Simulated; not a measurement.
Start from `NC(=S)CF` and change one atom or group to get `CC(=S)CF`.

PBE0-D4/def2-TZVP geometries, multiplicity 1. Each molecule was computed in one conformer, which needn't be the lowest.

| property | `NC(=S)CF` |
| --- | --- |
| HOMO energy (B3LYP/def2-TZVPP) / eV | -6.17 |
| size of the dipole moment (ωB97M-V/def2-TZVPP) / D | 2.89 |
| ideal-gas entropy at 298 K and 1 bar (rigid rotor, harmonic PBE0-D4/def2-TZVP) / J/(mol·K) | 315 |
| HOMO energy (PBE0/def2-TZVPP) / eV | -6.41 |
| size of the dipole moment (PBE/def2-TZVPP) / D | 2.85 |
| HOMO energy (ωB97M-V/def2-TZVPP) / eV | -8.60 |

Task: What does the change do to each property? (Estimate.)

Result: the program gave:
```
                                                                                  property  `CC(=S)CF`  shift
                                                       HOMO energy (B3LYP/def2-TZVPP) / eV       -6.42  -0.25
                                        size of the dipole moment (ωB97M-V/def2-TZVPP) / D        1.01  -1.88
ideal-gas entropy at 298 K and 1 bar (rigid rotor, harmonic PBE0-D4/def2-TZVP) / J/(mol·K)         333     18
                                                        HOMO energy (PBE0/def2-TZVPP) / eV       -6.66  -0.25
                                            size of the dipole moment (PBE/def2-TZVPP) / D        1.11  -1.74
                                                     HOMO energy (ωB97M-V/def2-TZVPP) / eV       -8.88  -0.28
```

With PBE0 the HOMO falls by 0.25 eV and the LUMO falls by 1.17 eV, so the gap narrows by about 0.92 eV. PBE moves the HOMO by -0.20 eV and ωB97M-V by -0.28 eV. The zero-point energy changes by 24.4 kJ/mol with +3 modes. Dipoles are sizes alone; their direction can turn. Modes under 60 cm⁻¹, often nearly free rotors, make the harmonic entropy too high.

B3LYP here is the variant with VWN-RPA as its local correlation; programs differ in this.

Positive LUMOs are unbound, so they and the gaps depend on the basis.

Wall times of runs on species here (9 to 10 atoms): PBE0-D4/def2-TZVPP single point (2 runs), 2.2 to 3.8 s each; B97M-V/def2-TZVPP single point (2 runs), 7.5 to 14 s each; wB97M-V/def2-TZVPP single point (2 runs), 8.5 to 16 s each; PBE0-D4/def2-TZVP relaxation (2 runs), 32 to 34 s each; PBE0-D4/def2-TZVP vibrational analysis (2 runs), 2.3 to 3 min each. They ran on 2 to 4 threads of Arm Neoverse V1 or Arm Neoverse V2 (where recorded). Some hosts were shared, and the program was a development build.
